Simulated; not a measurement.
**H2S2: harmonic frequencies at the relaxed geometry in Python**

At which frequencies does H2S2 vibrate? The task is harmonic frequencies at the relaxed geometry, for H2S2.

Program: the Python package of the program. Level of theory: MP2/def2-SVP. These are calculated values, not measurements.

## (1) The system

Bond lengths: S1–S2 2.051 Å, S1–H3 1.342 Å, S2–H4 1.342 Å. Angles: S1–S2–H4 99.6°, S2–S1–H3 99.6°.

The script holds or builds the structure itself.

## (2) Script

Input file freq.py:

```python
import itertools
import logging
import sys

import dft as az
from ase.data import atomic_numbers, covalent_radii
import numpy as np

logging.basicConfig(stream=sys.stdout, format="%(levelname)s:%(name)s:%(message)s")
logger = logging.getLogger("calc")
logger.setLevel(logging.INFO)

h2s2 = (
    az.Crystal.molecule()
    .atom("S", (-0.9246, 0.4844, 0.4504))
    .atom("S", (0.9227, 0.4971, -0.4403))
    .atom("H", (-1.5104, -0.491, -0.261))
    .atom("H", (1.5122, -0.4905, 0.2509))
)

job = (
    h2s2.calculation()
    .basis(gaussian="def2-SVP")
    .correlation("MP2")
)
symbols = [site.symbol for site in h2s2.cartesian_sites]
start = np.array([site.position_ang for site in h2s2.cartesian_sites], dtype=float)
data = job.relax(force_tolerance=0.003).run(threads=1, pin="off").report
end = np.array(data["positions_ang"])

radius = [covalent_radii[atomic_numbers[s]] for s in symbols]
span = lambda where, i, j: np.linalg.norm(where[i] - where[j])
bonded = [(i, j) for i, j in itertools.combinations(range(len(symbols)), 2) if min(span(start, i, j), span(end, i, j)) < 1.2 * (radius[i] + radius[j])]
logger.info("pair        before    after (A)")
for i, j in bonded:
    print(f"{symbols[i]}{i}-{symbols[j]}{j}".ljust(10), f"{span(start, i, j):8.4f} {span(end, i, j):8.4f}")

minimum = az.Crystal.molecule()
for symbol, place in zip(symbols, end):
    minimum = minimum.atom(symbol, place.tolist())
vibrating = (
    minimum.calculation()
    .basis(gaussian="def2-SVP")
    .correlation("MP2")
    .phonons(temperatures=(200, 600, 100))
)
vib = vibrating.run(threads=1, pin="off").report["vibrations"]
sums = vib["harmonic_sums"]
modes = [m["omega_inv_cm"] for m in sums["modes_at_gamma"] if m["rigid_motion"] == "no"]
for number, w in enumerate(modes, start=1):
    logger.info(f"mode {number:2d} {w:9.1f} 1/cm {w / 8065.544 * 1000:8.2f} meV")
print("imaginary modes:", sum(w < 0 for w in modes), " zero-point energy:", round(sums["zero_point_energy_ev"], 4), "eV")
logger.info("T (K)   F_vib (eV)   S_vib (meV/K)   C_vib (meV/K)")
for row in zip(sums["temperatures_k"], sums["vibrational_free_energy_ev"], vib["entropy_ev_per_k"], vib["heat_capacity_ev_per_k"]):
    logger.info(f"{row[0]:6.1f} {row[1]:11.4f} {1000 * row[2]:13.4f} {1000 * row[3]:15.4f}")

heavier = vibrating.phonons(masses={"H": 2.014102}).run(threads=1, pin="off").report["vibrations"]["harmonic_sums"]
print("deuterated (1/cm):", " ".join(f"{m['omega_inv_cm']:.0f}" for m in heavier["modes_at_gamma"] if m["rigid_motion"] == "no"))
print("zero-point energy falls by", round(sums["zero_point_energy_ev"] - heavier["zero_point_energy_ev"], 4), "eV")
```

## (3) What the engine is handed

The engine receives this input (first run):

```yaml
crystal:
  periodic: [false, false, false]
  atoms:
    - { symbol: S, position_ang: [-0.9246, 0.4844, 0.4504] }
    - { symbol: S, position_ang: [0.9227, 0.4971, -0.4403] }
    - { symbol: H, position_ang: [-1.5104, -0.491, -0.261] }
    - { symbol: H, position_ang: [1.5122, -0.4905, 0.2509] }
basis:
  gaussian:
    orbitals: def2-SVP
correlation:
  method: mp2
relax:
  f_tol: 0.003
```

## (4) Launch

Launch:

```sh
python freq.py
```

The program printed:

```text
INFO:calc:pair        before    after (A)
S0-S1        2.0509   2.0781
S0-H2        1.3419   1.3431
S1-H3        1.3419   1.3431
INFO:calc:mode  1     431.4 1/cm    53.49 meV
INFO:calc:mode  2     518.3 1/cm    64.26 meV
INFO:calc:mode  3     918.8 1/cm   113.92 meV
INFO:calc:mode  4     922.3 1/cm   114.36 meV
INFO:calc:mode  5    2776.1 1/cm   344.19 meV
INFO:calc:mode  6    2779.0 1/cm   344.55 meV
imaginary modes: 0  zero-point energy: 0.5174 eV
INFO:calc:T (K)   F_vib (eV)   S_vib (meV/K)   C_vib (meV/K)
INFO:calc: 200.0      0.5161        0.0283          0.0811
INFO:calc: 300.0      0.5110        0.0758          0.1555
INFO:calc: 400.0      0.5008        0.1285          0.2108
INFO:calc: 500.0      0.4854        0.1801          0.2505
INFO:calc: 600.0      0.4649        0.2286          0.2812
deuterated (1/cm): 311 518 659 671 1994 1996
zero-point energy falls by 0.1362 eV
```

Run time: 14 s. Hardware: 1 thread of Arm Neoverse V2, shared host; peak memory 0.18 GiB.

## (5) What changed from run to run

The engine's inputs for the other runs:

Run 2, against run 1:

```diff
@@ -4,4 +4,4 @@
-    - { symbol: S, position_ang: [-0.9246, 0.4844, 0.4504] }
-    - { symbol: S, position_ang: [0.9227, 0.4971, -0.4403] }
-    - { symbol: H, position_ang: [-1.5104, -0.491, -0.261] }
-    - { symbol: H, position_ang: [1.5122, -0.4905, 0.2509] }
+    - { symbol: S, position_ang: [-0.923179658488869, 0.460895081015062, 0.4833706811990992] }
+    - { symbol: S, position_ang: [0.9213472949509907, 0.47426225258580024, -0.4737457969827363] }
+    - { symbol: H, position_ang: [-1.518607119918967, -0.46761177549094196, -0.28302589644175236] }
+    - { symbol: H, position_ang: [1.5203394834568453, -0.4675455581099205, 0.27340101222538943] }
@@ -13,2 +13,5 @@
-relax:
-  f_tol: 0.003
+phonons:
+  temperatures:
+    t_min: 200.0
+    t_max: 600.0
+    t_step: 100.0
```

Run 3, against run 1:

```diff
@@ -4,4 +4,4 @@
-    - { symbol: S, position_ang: [-0.9246, 0.4844, 0.4504] }
-    - { symbol: S, position_ang: [0.9227, 0.4971, -0.4403] }
-    - { symbol: H, position_ang: [-1.5104, -0.491, -0.261] }
-    - { symbol: H, position_ang: [1.5122, -0.4905, 0.2509] }
+    - { symbol: S, position_ang: [-0.923179658488869, 0.460895081015062, 0.4833706811990992] }
+    - { symbol: S, position_ang: [0.9213472949509907, 0.47426225258580024, -0.4737457969827363] }
+    - { symbol: H, position_ang: [-1.518607119918967, -0.46761177549094196, -0.28302589644175236] }
+    - { symbol: H, position_ang: [1.5203394834568453, -0.4675455581099205, 0.27340101222538943] }
@@ -13,2 +13,7 @@
-relax:
-  f_tol: 0.003
+phonons:
+  temperatures:
+    t_min: 200.0
+    t_max: 600.0
+    t_step: 100.0
+  masses:
+    - { species: H, mass: 2.014102 }
```

## (6) The engine's runs

One row for each of the 3 runs:

```csv
run,kind of run,energy from run 2 (eV),SCF cycles in all,CPU time (s)
1,relaxation,0.0000,81,3.3
2,phonons,0.0000,110,4.7
3,phonons,0.0000,110,4.7
```

## (7) How the relaxation of run 1 went

Relaxation path:

| step | energy from step 1 (eV) | largest force component (eV/Å) |
| --- | --- | --- |
| 1 | 0.0000 | 0.3531 |
| 2 | -0.0089 | 0.1437 |
| 3 | -0.0122 | 0.0625 |
| 4 | -0.0124 | 0.0367 |
| 5 | -0.0124 | 0.0211 |
| 6 | -0.0124 | 0.0108 |
| 7 | -0.0125 | 0.0005 |

Step 1 is the start. Step 6 was tried and not accepted.

Before: Bond lengths: S1–S2 2.051 Å, S1–H3 1.342 Å, S2–H4 1.342 Å. Angles: S1–S2–H4 99.6°, S2–S1–H3 99.6°.

After: Bond lengths: S1–S2 2.078 Å, S1–H3 1.343 Å, S2–H4 1.343 Å. Angles: S1–S2–H4 97.8°, S2–S1–H3 97.8°.

## (8) Vibrations

Frequencies (cm⁻¹; negative: imaginary): 431, 518, 919, 922, 2776, 2779.

## (9) Summary of results

| quantity | value |
| --- | --- |
| runs compared | 3 |
| highest frequency | 2779 cm⁻¹ |
| imaginary modes | 0 |
| zero-point energy | 0.517 eV |

What this shows: Run 1: After 5 moves the largest shift is 0.041 Å. All frequencies are real, so the geometry is a minimum. The values are harmonic; measured fundamentals also hold anharmonic shifts, mostly downward for stretches. The frequencies are harmonic and unscaled, in a modest basis.
